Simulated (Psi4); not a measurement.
# C2HF3 (SMILES FC=C(F)F) at r2SCAN/def2-SVPD

What is the vertical ionisation energy of C2HF3 at r2SCAN/def2-SVPD? 

The calculation is run with Psi4 1.11.

1 further run of the same task is left out (set aside as unsound or not needed).

## 1. Starting point

The species is C2HF3 (6 atoms), meant as a singlet with charge 0. SMILES: `FC=C(F)F`. Geometry: relaxed at PBE0-D4/def2-TZVP.

Bond lengths: F1–C2 1.332 Å, C2–C3 1.320 Å, C3–F4 1.308 Å, C3–F5 1.312 Å, C2–H6 1.080 Å. Angles: F1–C2–C3 120.8°, C2–C3–F4 125.2°, C2–C3–F5 122.9°, F4–C3–F5 111.9°, F1–C2–H6 116.4°, C3–C2–H6 122.8°.

## 2. Energy and forces at r2SCAN/def2-SVPD

c2hf3.inp

```
memory 1600 mb

molecule system {
  0 1
  F
  C 1 1.332299
  C 2 1.320226 1 120.77303
  F 3 1.307647 2 125.15623 1 -0.00329
  F 3 1.312476 4 111.93406 2 179.99605
  H 2 1.079582 3 122.82721 4 -179.99264
  symmetry c1
  no_reorient
  no_com
}

set {
  basis def2-SVPD
  reference rks
  puream true
  e_convergence 1e-09
  d_convergence 1e-08
  scf_type pk
  dft_radial_points 99
  dft_spherical_points 590
}

result = gradient('r2scan')
```

Launch:

```bash
$ psi4 -i c2hf3.inp -o c2hf3.out -n 1
```

c2hf3.out:

```text
[...]
  Running in c1 symmetry.
[...]
  Nuclear repulsion =  173.973909180387977
[...]
  Multiplicity = 1
[...]
  Nalpha       = 20
  Nbeta        = 20
[...]
    Number of basis functions: 117
[...]
   @RKS iter   1:  -375.74633876418676   -2.89755e-02   4.17504e-03 ADIIS/DIIS
[...]
   @RKS iter  12:  -375.85325401440184   -7.84439e-12   2.80089e-09 DIIS
[...]
    Orbital Energies [Eh]
    ---------------------
    Doubly Occupied:
       1A    -24.565673     2A    -24.565066     3A    -24.538985
       4A    -10.233961     5A    -10.150216     6A     -1.261415
       7A     -1.202250     8A     -1.193492     9A     -0.759027
      10A     -0.623724    11A     -0.573552    12A     -0.553034
      13A     -0.513718    14A     -0.496786    15A     -0.441746
      16A     -0.438193    17A     -0.431037    18A     -0.410653
      19A     -0.369651    20A     -0.242274
[...]
  @RKS Final Energy:  -375.85325401440184
   => Energetics <=
    Nuclear Repulsion Energy =            173.9739091803879774
    One-Electron Energy =                -865.1508606021175183
    Two-Electron Energy =                 357.6713748358189946
    DFT Exchange-Correlation Energy =     -42.3476774284912878
    Empirical Dispersion Energy =           0.0000000000000000
    VV10 Nonlocal Energy =                  0.0000000000000000
    Total Energy =                       -375.8532540144018412
[...]
 Multipole Moments:
 ------------------------------------------------------------------------------------
     Multipole            Electronic (a.u.)      Nuclear  (a.u.)        Total (a.u.)
 ------------------------------------------------------------------------------------
 L = 1.  Multiply by 2.5417464519 to convert [e a0] to [Debye]
 Dipole X            :         -0.0001345            0.0002034            0.0000690
 Dipole Y            :         -2.0001721            2.3877713            0.3875992
 Dipole Z            :          0.0254275            0.2459146            0.2713421
 Magnitude           :                                                    0.4731382
[...]
  -Total Gradient:
     Atom            X                  Y                   Z
    ------   -----------------  -----------------  -----------------
       1        0.000000965413     0.000490822155     0.007100049950
       2       -0.000008877700    -0.008859903748     0.004297609612
       3        0.000005865707     0.007078502766    -0.004145808006
       4        0.000000721612     0.006912890151     0.003670170597
       5       -0.000002629297     0.000227607367    -0.007982105440
       6        0.000003945341    -0.005853014838    -0.002922461329
[...]
```

It took 48 s on 1 thread of Intel Xeon Platinum 8488C (Sapphire Rapids), shared host; peak memory 0.69 GiB.

## 3. The doublet cation

c2hf3.xyz

```xyz
6
C2HF3
F     -0.886000    -0.775600     1.311900
C     -0.353300     0.181600     0.553600
C      0.342700    -0.121300    -0.526600
F      0.577800    -1.334100    -0.955300
F      0.885500     0.787000    -1.303100
H     -0.524600     1.198400     0.873400
```

run.py

```python
import psi4

psi4.set_memory('1600 MB')
psi4.set_num_threads(1)
psi4.core.set_output_file('run.log', False)

with open('c2hf3.xyz') as f:
    atoms = ''.join(f.readlines()[2:])
m = psi4.geometry('1 2\n' + atoms + 'symmetry c1')

psi4.set_options({
    'basis': 'def2-SVPD',
    'reference': 'uks',
    'puream': True,
    'e_convergence': 1e-09,
    'd_convergence': 1e-08,
    'scf_type': 'pk',
    'dft_radial_points': 99,
    'dft_spherical_points': 590,
    'maxiter': 200,
})

energy_value, wavefunction = psi4.gradient("r2scan", return_wfn=True)
psi4.oeprop(wavefunction, "MULLIKEN_CHARGES", "LOWDIN_CHARGES", "WIBERG_LOWDIN_INDICES", title="R2SCAN")
print('gradient / Eh bohr^-1')
print(energy_value.np.round(6))
print(f'energy = {wavefunction.energy():.10f} Eh')
for k, v in sorted(psi4.core.scalar_variables().items()):
    print(f'{k:45s} {v:18.10f}')
```

Launch:

```bash
$ python run.py
```

run.log:

```text
[...]
  Running in c1 symmetry.
[...]
  Nuclear repulsion =  173.973934715587177
[...]
  Multiplicity = 2
[...]
  Nalpha       = 20
  Nbeta        = 19
[...]
    Number of basis functions: 117
[...]
   @UKS iter   1:  -375.44409772742335    2.73267e-01   2.49004e-03 ADIIS/DIIS
[...]
   @UKS iter  13:  -375.47750421780518   -8.75389e-12   7.91178e-09 DIIS
[...]
   @S^2 Observed:                7.534259606E-01
[...]
  @UKS Final Energy:  -375.47750421780518
   => Energetics <=
    Nuclear Repulsion Energy =            173.9739347155871769
    One-Electron Energy =                -853.4037657099183889
    Two-Electron Energy =                 345.8979659542268337
    DFT Exchange-Correlation Energy =     -41.9456391777007482
    Empirical Dispersion Energy =           0.0000000000000000
    VV10 Nonlocal Energy =                  0.0000000000000000
    Total Energy =                       -375.4775042178051763
[...]
 Multipole Moments:
 ------------------------------------------------------------------------------------
     Multipole            Electronic (a.u.)      Nuclear  (a.u.)        Total (a.u.)
 ------------------------------------------------------------------------------------
 L = 1.  Multiply by 2.5417464519 to convert [e a0] to [Debye]
 Dipole X            :          0.5299157           -0.7984015           -0.2684858
 Dipole Y            :         -0.9624602            1.8358430            0.8733828
 Dipole Z            :         -0.8643521            1.3244476            0.4600955
 Magnitude           :                                                    1.0230201
[...]
  -Total Gradient:
     Atom            X                  Y                   Z
    ------   -----------------  -----------------  -----------------
       1       -0.023109922623    -0.032382784051     0.033417701948
       2        0.071457373668     0.013580255960    -0.108307044431
       3       -0.085919568742     0.044092866387     0.133709319176
       4        0.012772616215    -0.036469176062    -0.021596175660
       5        0.022669075670     0.023122194532    -0.033276695787
       6        0.002143138189    -0.011985658305    -0.003968839212
[...]
  Mulliken Charges: (a.u.)
   Center  Symbol    Alpha    Beta     Spin     Total
       1     F     4.73592  4.60720  0.12873 -0.34312
       2     C     3.00012  2.49947  0.50066  0.50041
       3     C     2.45277  2.17853  0.27424  1.36870
       4     F     4.70296  4.63291  0.07005 -0.33587
       5     F     4.69822  4.61098  0.08724 -0.30920
       6     H     0.41000  0.47092 -0.06092  0.11908
   Total alpha = 20.00000, Total beta = 19.00000, Total charge =  1.00000
  Lowdin Charges: (a.u.)
   Center  Symbol    Alpha    Beta     Spin     Total
[...]
```

The script printed:

```text
gradient / Eh bohr^-1
[[-0.02311  -0.032383  0.033418]
 [ 0.071457  0.01358  -0.108307]
 [-0.08592   0.044093  0.133709]
 [ 0.012773 -0.036469 -0.021596]
 [ 0.022669  0.023122 -0.033277]
 [ 0.002143 -0.011986 -0.003969]]
energy = -375.4775042178 Eh
CURRENT ENERGY                                   -375.4775042178
CURRENT REFERENCE ENERGY                         -375.4775042178
DD SOLVATION ENERGY                                 0.0000000000
DFT FUNCTIONAL TOTAL ENERGY                      -375.4775042178
DFT TOTAL ENERGY                                 -375.4775042178
DFT VV10 ENERGY                                     0.0000000000
DFT XC ENERGY                                     -41.9456391777
GRID ELECTRONS ALPHA                               19.9999998764
GRID ELECTRONS BETA                                18.9999998524
GRID ELECTRONS TOTAL                               38.9999997288
NUCLEAR REPULSION ENERGY                          173.9739347156
ONE-ELECTRON ENERGY                              -853.4037657099
PCM POLARIZATION ENERGY                             0.0000000000
PE ENERGY                                           0.0000000000
SCF ITERATION ENERGY                             -375.4775042178
SCF ITERATIONS                                     13.0000000000
SCF TOTAL ENERGY                                 -375.4775042178
TWO-ELECTRON ENERGY                               345.8979659542
XC GRID RADIAL POINTS                              99.0000000000
XC GRID SPHERICAL POINTS                          590.0000000000
XC GRID TOTAL POINTS                           337940.0000000000
```

Run time: 73 s. Hardware: 1 thread of Intel Xeon Platinum 8488C (Sapphire Rapids), shared host; peak memory 0.7 GiB.

## 4. Outcome

Level: r2SCAN/def2-SVPD.

| quantity | value |
| --- | --- |
| singlet C2HF3: total energy | -375.85325 Eh |
| singlet C2HF3: dipole moment | 1.20 D |
| singlet C2HF3: HOMO energy | -6.59 eV |
| singlet C2HF3: LUMO energy | -0.41 eV |
| singlet C2HF3: HOMO–LUMO gap | 6.18 eV |
| singlet C2HF3: largest force on an atom | 0.506 eV/Å |
| doublet cation: total energy | -375.47750 Eh |
| doublet cation: HOMO energy (highest over α and β) | -15.64 eV |
| doublet cation: LUMO energy (lowest over α and β) | -13.78 eV |
| doublet cation: ⟨S²⟩ | 0.753 |
| doublet cation: largest force on an atom | 8.481 eV/Å |
| vertical ionisation energy (to the doublet cation) | 10.225 eV |

What this shows: The vertical ionisation energy comes to 10.22 eV (987 kJ/mol). The largest force (singlet C2HF3) is 0.51 eV/Å: the shape isn't a stationary point for this species at this level. The negative HOMO energy of the first species, 6.59 eV, lies 3.63 eV below that difference.
